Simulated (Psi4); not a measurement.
# B2PLYP/def2-SVPD (density fitting for correlation) run of CH4AlN (SMILES C#[N+][AlH3-])

What is the energy change on altering one bond length of CH4AlN at B2PLYP/def2-SVPD (density fitting for correlation)? 

The calculation is run with Psi4 1.11.

3 further runs of the same task are left out: 3 set aside as unsound or not needed.

## Step 1: Starting point

The species is CH4AlN (7 atoms), meant as a singlet with charge 0. As SMILES, `C#[N+][AlH3-]`. Geometry: a GFN2-xTB relaxation, a rough one for these elements and not checked as a minimum.

Bond lengths: C1–N2 1.139 Å, N2–Al3 2.000 Å, C1–H4 1.060 Å, Al3–H5 1.564 Å, Al3–H6 1.565 Å, Al3–H7 1.566 Å. Angles: C1–N2–Al3 178.2°, N2–C1–H4 179.8°, N2–Al3–H5 97.0°, N2–Al3–H6 96.3°, N2–Al3–H7 96.1°, H5–Al3–H6 118.7°, H5–Al3–H7 118.8°, H6–Al3–H7 118.7°.

## Step 2: The energy at B2PLYP/def2-SVPD (density fitting for correlation)

job.py reads:

```python
import psi4

psi4.set_memory('1600 MB')
psi4.set_num_threads(1)
psi4.core.set_output_file('output.dat', False)

molecule = psi4.geometry("""
C     -0.725960    -1.719500     0.228770
N     -0.304390    -0.672260     0.076330
Al     0.484780     1.150880    -0.155310
H     -1.120610    -2.692910     0.372220
H     -0.078600     1.420840    -1.589300
H     -0.233890     1.806040     1.070950
H      1.978670     0.706910    -0.003660
symmetry c1
no_reorient
no_com
""")

psi4.set_options({
    'puream': True,
    'e_convergence': 1e-09,
    'd_convergence': 1e-08,
    'scf_type': 'pk',
    'dft_radial_points': 99,
    'dft_spherical_points': 590,
    'num_frozen_docc': 7,
})

e_tot = psi4.energy('b2plyp/def2-SVPD')
print('E =', round(e_tot, 9))
```

Command:

```bash
$ python job.py
```

output.dat:

```text
[...]
  Running in c1 symmetry.
[...]
  Nuclear repulsion =   83.929207868011247
[...]
  Multiplicity = 1
[...]
  Nalpha       = 15
  Nbeta        = 15
[...]
    Number of basis functions: 96
[...]
   @RKS iter   1:  -337.06974145058814   -8.05265e-01   4.31596e-03 DIIS/ADIIS
[...]
   @RKS iter   9:  -337.15916150222688   -1.98384e-11   7.47339e-09 DIIS
[...]
    Orbital Energies [Eh]
    ---------------------
    Doubly Occupied:
       1A    -56.997718     2A    -14.948793     3A    -10.765106
       4A     -4.395547     5A     -2.855655     6A     -2.850738
       7A     -2.850737     8A     -1.128486     9A     -0.755604
      10A     -0.626444    11A     -0.505406    12A     -0.505390
      13A     -0.410786    14A     -0.316881    15A     -0.316795
[...]
  @RKS Final Energy:  -337.15916150222688
   => Energetics <=
    Nuclear Repulsion Energy =             83.9292078680112468
    One-Electron Energy =                -630.6175141983699177
    Two-Electron Energy =                 225.0024112886423495
    DFT Exchange-Correlation Energy =     -15.4732664605104873
    Empirical Dispersion Energy =           0.0000000000000000
    VV10 Nonlocal Energy =                  0.0000000000000000
    Total Energy =                       -337.1591615022268797
[...]
 Multipole Moments:
 ------------------------------------------------------------------------------------
     Multipole            Electronic (a.u.)      Nuclear  (a.u.)        Total (a.u.)
 ------------------------------------------------------------------------------------
 L = 1.  Multiply by 2.5417464519 to convert [e a0] to [Debye]
 Dipole X            :         -1.6705273            0.6826069           -0.9879204
 Dipole Y            :         -4.5916311            2.2289320           -2.3626991
 Dipole Z            :          0.8152772           -0.4949004            0.3203768
 Magnitude           :                                                    2.5808865
[...]
```

Standard output:

```text
E = -337.288998531
```

It took 11 s on 1 thread of AMD EPYC 9R45 (Zen 5), shared host; peak memory 0.88 GiB.

## Step 3: The distorted shape, same level

run.py reads:

```python
import numpy as np
from ase.calculators.psi4 import Psi4
from ase import Atoms

a = Atoms(['C', 'N', 'Al', 'H', 'H', 'H', 'H'], positions=[
    [-0.789186, -1.876562, 0.251632],
    [-0.304390, -0.672260, 0.076330],
    [0.484780, 1.150880, -0.155310],
    [-1.183836, -2.849972, 0.395082],
    [-0.078600, 1.420840, -1.589300],
    [-0.233890, 1.806040, 1.070950],
    [1.978670, 0.706910, -0.003660],
])
calc = Psi4(atoms=a, method='b2plyp', basis='def2-SVPD', memory='1600MB', num_threads=1, charge=0, multiplicity=1, label='ch4aln')
calc.psi4.set_options({'puream': True, 'e_convergence': 1e-09, 'd_convergence': 1e-08, 'scf_type': 'pk', 'dft_radial_points': 99, 'dft_spherical_points': 590, 'num_frozen_docc': 7})
a.calc = calc

print(f'energy: {a.get_potential_energy():.6f} eV')
```

Command:

```bash
$ python run.py
```

ch4aln.dat:

```text
[...]
  Running in c1 symmetry.
[...]
  Nuclear repulsion =   80.403225133845666
[...]
  Multiplicity = 1
[...]
  Nalpha       = 15
  Nbeta        = 15
[...]
    Number of basis functions: 96
[...]
   @RKS iter   1:  -336.98735927400327   -9.91192e-01   4.70654e-03 DIIS/ADIIS
[...]
   @RKS iter  10:  -337.10265674877525   -8.01492e-12   8.97362e-09 DIIS
[...]
    Orbital Energies [Eh]
    ---------------------
    Doubly Occupied:
       1A    -57.000864     2A    -14.984078     3A    -10.808522
       4A     -4.398691     5A     -2.858874     6A     -2.853793
       7A     -2.853791     8A     -1.056891     9A     -0.773691
      10A     -0.618820    11A     -0.462262    12A     -0.462225
      13A     -0.413740    14A     -0.317594    15A     -0.317501
[...]
  @RKS Final Energy:  -337.10265674877525
   => Energetics <=
    Nuclear Repulsion Energy =             80.4032251338456661
    One-Electron Energy =                -623.6048807033128014
    Two-Electron Energy =                 221.4931652678807552
    DFT Exchange-Correlation Energy =     -15.3941664471888480
    Empirical Dispersion Energy =           0.0000000000000000
    VV10 Nonlocal Energy =                  0.0000000000000000
    Total Energy =                       -337.1026567487752459
[...]
 Multipole Moments:
 ------------------------------------------------------------------------------------
     Multipole            Electronic (a.u.)      Nuclear  (a.u.)        Total (a.u.)
 ------------------------------------------------------------------------------------
 L = 1.  Multiply by 2.5417464519 to convert [e a0] to [Debye]
 Dipole X            :         -0.9990831            0.0117012           -0.9873818
 Dipole Y            :         -2.3097113           -0.0598514           -2.3695627
 Dipole Z            :          0.2877511            0.0361979            0.3239490
 Magnitude           :                                                    2.5874105
[...]
```

On the terminal:

```text
energy: -9177.061955 eV
```

Run time: 12 s. Hardware: 1 thread of AMD EPYC 9R45 (Zen 5), shared host; peak memory 0.88 GiB.

## Step 4: Results

Level: B2PLYP/def2-SVPD (density fitting for correlation), 7 core orbitals frozen.

| quantity | value |
| --- | --- |
| first shape: total energy | -337.28900 Eh |
| first shape: HOMO energy (SCF part's orbitals) | -8.62 eV |
| first shape: LUMO energy (SCF part's orbitals) | -0.04 eV |
| first shape: HOMO–LUMO gap (SCF part's orbitals) | 8.58 eV |
| distorted shape: total energy | -337.25081 Eh |
| distorted shape: HOMO energy (SCF part's orbitals) | -8.64 eV |
| distorted shape: LUMO energy (SCF part's orbitals) | -1.38 eV |
| distorted shape: HOMO–LUMO gap (SCF part's orbitals) | 7.26 eV |
| energy change with the C1–N2 bond stretched from 1.139 to 1.310 Å | 1.039 eV |

With the C1–N2 bond stretched from 1.139 to 1.310 Å the energy rises by 1.04 eV (24 kcal/mol). The first shape isn't relaxed at this level, so the change isn't measured from a minimum.
